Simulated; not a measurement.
Reaction (substitution at a C–C bond): `CC(C)F` + `C=C(O)Cl` → `C=C(Cl)OC` + `CCF`

Program: an electronic-structure code. Geometries: PBE0-D4/def2-TZVP. ΔE: electronic, gas phase. CBS: MP2 limit from def2 TZ/QZ plus the TZ coupled-cluster correction, frozen cores. Each species was taken in one conformer, which may not be the lowest.

`CC(C)F`:

```xyz
11

C     1.146    0.172    0.561
C    -0.226   -0.412    0.336
C    -0.924    0.125   -0.888
F    -1.013   -0.122    1.452
H     1.582   -0.217    1.483
H     1.808   -0.085   -0.269
H     1.088    1.261    0.634
H    -0.166   -1.506    0.286
H    -1.006    1.213   -0.831
H    -1.927   -0.296   -0.973
H    -0.363   -0.133   -1.789
```

`C=C(O)Cl`:

Cartesian coordinates in Å:
```
C 0.501 -0.643 0.412
C -0.463 0.099 -0.118
O -0.334 1.288 -0.729
Cl -2.110 -0.384 -0.099
H 0.277 -1.588 0.880
H 1.531 -0.307 0.381
H 0.598 1.534 -0.726
```

`C=C(Cl)OC`:

```xyz
10

C    -1.244   -1.413   -0.106
C    -0.723   -0.201   -0.209
Cl   -1.052    0.801   -1.600
O     0.007    0.370    0.753
C     1.246    0.952    0.373
H    -1.010   -2.012    0.764
H    -1.912   -1.798   -0.861
H     1.706    1.302    1.295
H     1.092    1.792   -0.306
H     1.891    0.207   -0.103
```

`CCF`:

Z-matrix (Å, degrees):
```
C
C 1 1.504
H 1 1.092 2 110.8
H 1 1.093 2 109.9 3 119.7
H 1 1.091 2 110.8 3 -120.6
F 2 1.386 1 110.1 3 60.3
H 2 1.094 1 111.6 3 179.4
H 2 1.094 1 111.6 3 -58.8
```

```tsv
species	CCSD(T)/CBS(def2) energy (Eh)
`CC(C)F`	-218.16942
`C=C(O)Cl`	-612.82898
`C=C(Cl)OC`	-652.07347
`CCF`	-178.90141
```

Task: Work out ΔE.

Result: ΔE = (-652.07347) + (-178.90141) − (-218.16942) − (-612.82898) = 0.02352 Eh = +61.8 kJ/mol.

Largest T1 diagnostic among the species: 0.011.

From PBE to PBE0 (25 % exact exchange), in def2-TZVPP and without D4, ΔE moves by +3.3 kJ/mol. In def2-TZVPP, CCSD(T) changes the Hartree–Fock value by +6.1 kJ/mol (the triples alone add −0.6 kJ/mol) and MP2 changes it by +9.7 kJ/mol.

Wall-clock times of runs on species here (7 to 11 atoms): PBE0-D4/def2-TZVPP single point (4 runs), 1.4 to 2.5 s each on 2 to 4 threads; PBE0-D4/def2-TZVP relaxation (4 runs), 9.5 to 26 s each on 2 to 4 threads; PBE0-D4/def2-TZVP vibrational analysis (3 runs), 30 s to 2 min each on 2 threads; CCSD(T)/def2-TZVPP single point (4 runs), 9.5 s to 1.7 min each on 2 to 4 threads. They ran on Arm Neoverse V2 or Intel Xeon Platinum 8559C (where recorded). Some hosts were shared with other jobs. The program was a development build.
